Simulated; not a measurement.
**What a trial cell of Sn2W relaxes into**

These are results of an electronic-structure code, DFT PBE, scalar-relativistic, plane waves, PAW, not measurements. Cutoff 420 eV, Γ-centred k mesh, Gaussian smearing, no spin polarisation in the final step.

The start puts Sn2W on the beta-cristobalite structure type (Fd-3m, No. 227), with W in place of Si, Sn in place of O, at a guessed volume.

```
CELL_PARAMETERS angstrom
0.00000 4.49594 4.49594
4.49594 0.00000 4.49594
4.49594 4.49594 0.00000
ATOMIC_POSITIONS crystal
Sn 0.62500 0.62500 0.62500
Sn 0.12500 0.62500 0.62500
Sn 0.62500 0.62500 0.12500
Sn 0.62500 0.12500 0.62500
W 0.50000 0.50000 0.50000
W 0.75000 0.75000 0.75000
```

Cell and atoms relax at zero pressure; the relaxation can't lower the symmetry of the start. After a coarse first stage the cell is made exact in the group found at 0.06 Å.

Energies over the elements count from the elements' standard structures at the same level, with no empirical corrections.

(1) What does it relax into?

(2) What are its volume, energy, density and gap?

Answers

(1) It keeps Fd-3m (No. 227). The result has the beta-cristobalite structure. Conventional cell: a = 11.954 Å. Around Sn lie 2 W at 2.59 Å; around W lie 4 Sn at 2.59 Å.

```
Sn W
1.0
     0.00000    5.97676    5.97676
     5.97676    0.00000    5.97676
     5.97676    5.97676    0.00000
Sn W
4 2
Cartesian
  7.4709 7.4709 7.4709
  7.4709 4.4826 4.4826
  4.4826 4.4826 7.4709
  4.4826 7.4709 4.4826
  5.9768 5.9768 5.9768
  8.9651 8.9651 8.9651
```

(2) The volume per atom is 71.17 Å³. The density is 3.28 g/cm³ and the energy over the elements is 1.54 eV/atom. The gap on the 6×6×6 mesh is 0 eV (a metal).

The final run used a 6×6×6 mesh on its 6-atom cell and 0.10 eV smearing. The k mesh leaves about 4 meV/atom of noise in metals. Spin–orbit coupling is left out. A structure relaxed within its symmetry needn't be a true minimum.

Cost: 3 runs of about 1.2 core-minutes in all, on Intel Xeon 6975P-C (Granite Rapids) (shared hosts).